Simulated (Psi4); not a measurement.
# UHF/3-21G run of SiPH4Cl+ (SMILES [PH2+][SiH2]Cl)

Aim: the energy change on altering one bond length of SiPH4Cl+ at UHF/3-21G, from 2 runs. 

Program for the calculation: Psi4 1.11.

## 1. The molecule

SiPH4Cl+ has 7 atoms, charge +1, and is taken as a doublet. SMILES: `[PH2+][SiH2]Cl`. The coordinates come from a GFN2-xTB relaxation. This is one conformer, not always the lowest.

Bond lengths: P1–Si2 2.422 Å, Si2–Cl3 1.961 Å, P1–H4 1.391 Å, P1–H5 1.391 Å, Si2–H6 1.456 Å, Si2–H7 1.462 Å. Angles: P1–Si2–Cl3 108.0°, P1–Si2–H6 97.3°, P1–Si2–H7 95.4°, Cl3–Si2–H6 118.5°, Cl3–Si2–H7 116.6°, Si2–P1–H4 116.9°, Si2–P1–H5 113.0°, H6–Si2–H7 115.5°, H4–P1–H5 97.6°.

## 2. A single-point energy at UHF/3-21G

run.py

```python
import psi4

psi4.set_memory(1600000000)
psi4.set_num_threads(1)
psi4.core.set_output_file('run.log', False)

mol = psi4.geometry("""
1 2
P     -1.298530     0.216930    -0.350690
Si     0.906470    -0.130240     0.590350
Cl     0.948810    -1.918810     1.392180
H     -1.688430    -0.641210    -1.373930
H     -1.405610     1.409140    -1.058760
H      0.913740     1.027050     1.473130
H      1.623550     0.037150    -0.672280
symmetry c1
no_reorient
no_com
""")

options = {'basis': '3-21G', 'reference': 'uhf', 'puream': True, 'e_convergence': 1e-09, 'd_convergence': 1e-08, 'scf_type': 'pk', 'maxiter': 200}
psi4.set_options(options)

E, wfn = psi4.energy("hf", molecule=mol, return_wfn=True)
print(f'total energy {E:.8f} hartree = {E * 27.211386:.5f} eV')
```

The run is started by

```
$ python run.py
```

run.log, shortened:

```text
[...]
  Running in c1 symmetry.
[...]
  Nuclear repulsion =  190.839193235565489
[...]
  Multiplicity = 2
[...]
  Nalpha       = 25
  Nbeta        = 24
[...]
    Number of basis functions: 47
[...]
   @UHF iter   1: -1085.65766758495897   -1.32321e-03   4.72576e-03 ADIIS/DIIS
[...]
   @UHF iter  14: -1085.71127673310684   -2.27374e-13   4.32265e-09 DIIS
[...]
   @S^2 Observed:                7.576414493E-01
[...]
    Orbital Energies [Eh]
    ---------------------
    Alpha Occupied:
       1A   -104.303351     2A    -79.664437     3A    -68.585974
       4A    -10.701816     5A     -8.164700     6A     -8.160103
       7A     -8.159815     8A     -7.742058     9A     -6.401137
      10A     -5.636139    11A     -5.624363    12A     -5.624148
      13A     -4.497584    14A     -4.494891    15A     -4.494281
      16A     -1.333512    17A     -1.150202    18A     -0.947357
      19A     -0.790605    20A     -0.766418    21A     -0.738260
      22A     -0.732510    23A     -0.676039    24A     -0.651123
      25A     -0.632956
    Alpha Virtual:
[...]
  @UHF Final Energy: -1085.71127673310684
   => Energetics <=
    Nuclear Repulsion Energy =            190.8391932355654887
    One-Electron Energy =               -1872.5992363126131295
    Two-Electron Energy =                 596.0487663439407697
    Total Energy =                      -1085.7112767331068426
  UHF NO Occupations:
  HONO-2 :   23  A 1.9985943
  HONO-1 :   24  A 1.9984329
[...]
 Multipole Moments:
 ------------------------------------------------------------------------------------
     Multipole            Electronic (a.u.)      Nuclear  (a.u.)        Total (a.u.)
 ------------------------------------------------------------------------------------
 L = 1.  Multiply by 2.5417464519 to convert [e a0] to [Debye]
 Dipole X            :        -17.1957391           16.6024723           -0.5932668
 Dipole Y            :         56.0972737          -55.4767844            0.6204893
 Dipole Z            :        -47.6688607           47.3183075           -0.3505531
 Magnitude           :                                                    0.9272863
[...]
```

On the terminal:

```text
total energy -1085.71127673 hartree = -29543.70864 eV
```

It took 0.97 s on 1 thread of AMD EPYC 9R45 (Zen 5), shared host; peak memory 0.18 GiB.

## 3. The distorted shape at the same level

input.dat

```
memory 1.6 GB

molecule geom {
  1 2
  P     -3.062574     0.494673    -1.103541
  Si     0.906470    -0.130240     0.590350
  Cl     0.948810    -1.918810     1.392180
  H     -3.452474    -0.363467    -2.126781
  H     -3.169654     1.686883    -1.811611
  H      0.913740     1.027050     1.473130
  H      1.623550     0.037150    -0.672280
  symmetry c1
}

set globals {
  basis         3-21G
  reference     uhf
  puream        true
  e_convergence 1e-09
  d_convergence 1e-08
  scf_type      pk
  maxiter       200
}

e_tot, wfn = energy('scf', return_wfn=True)
oeprop(wfn, 'LOWDIN_CHARGES', 'MULLIKEN_CHARGES', 'MAYER_INDICES')
```

The run is started by

```
$ psi4 -i input.dat -o output.dat -n 1
```

output.dat, shortened:

```text
[...]
  Running in c1 symmetry.
[...]
  Nuclear repulsion =  152.925913438735478
[...]
  Multiplicity = 2
[...]
  Nalpha       = 25
  Nbeta        = 24
[...]
    Number of basis functions: 47
[...]
   @UHF iter   1: -1085.61082649038553   -3.43697e-01   4.87453e-03 DIIS/ADIIS
[...]
   @UHF iter  15: -1085.66351729575490   -1.59162e-12   2.98917e-09 DIIS
[...]
   @S^2 Observed:                7.567344714E-01
[...]
  @UHF Final Energy: -1085.66351729575490
   => Energetics <=
    Nuclear Repulsion Energy =            152.9259134387354777
    One-Electron Energy =               -1797.3935649897302937
    Two-Electron Energy =                 558.8041342552400010
    Total Energy =                      -1085.6635172957549003
  UHF NO Occupations:
  HONO-2 :   23  A 1.9987242
  HONO-1 :   24  A 1.9980825
[...]
 Multipole Moments:
 ------------------------------------------------------------------------------------
     Multipole            Electronic (a.u.)      Nuclear  (a.u.)        Total (a.u.)
 ------------------------------------------------------------------------------------
 L = 1.  Multiply by 2.5417464519 to convert [e a0] to [Debye]
 Dipole X            :          2.6350040           -1.0611192            1.5738848
 Dipole Y            :         -3.3216291            4.5848045            1.2631755
 Dipole Z            :          3.4261444           -3.7382182           -0.3120738
 Magnitude           :                                                    2.0420861
[...]
  Mulliken Charges: (a.u.)
   Center  Symbol    Alpha    Beta     Spin     Total
       1     P     8.03394  6.86732  1.16661  0.09874
       2    SI     6.39124  6.37766  0.01358  1.23110
       3    CL     8.60054  8.60023  0.00031 -0.20077
       4     H     0.46604  0.55652 -0.09048 -0.02256
       5     H     0.46843  0.55872 -0.09029 -0.02714
       6     H     0.51908  0.51945 -0.00037 -0.03853
       7     H     0.52073  0.52010  0.00063 -0.04083
   Total alpha = 25.00000, Total beta = 24.00000, Total charge =  1.00000
  Lowdin Charges: (a.u.)
[...]
```

Wall time 0.92 s (1 thread of AMD EPYC 9R45 (Zen 5), shared host); peak memory 0.19 GiB.

## 4. Results

Level: UHF/3-21G.

| quantity | value |
| --- | --- |
| first shape: total energy | -1085.71128 Eh |
| first shape: HOMO energy (highest over α and β) | -17.22 eV |
| first shape: LUMO energy (lowest over α and β) | -6.49 eV |
| first shape: ⟨S²⟩ | 0.758 |
| distorted shape: total energy | -1085.66352 Eh |
| distorted shape: HOMO energy (highest over α and β) | -13.92 eV |
| distorted shape: LUMO energy (lowest over α and β) | -6.82 eV |
| distorted shape: ⟨S²⟩ | 0.757 |
| energy change with the P1–Si2 bond stretched from 2.422 to 4.360 Å | 1.300 eV |

What this shows: With the P1–Si2 bond stretched from 2.422 to 4.360 Å the energy rises by 1.30 eV (30 kcal/mol). The first shape isn't relaxed at this level, so the change isn't measured from a minimum.
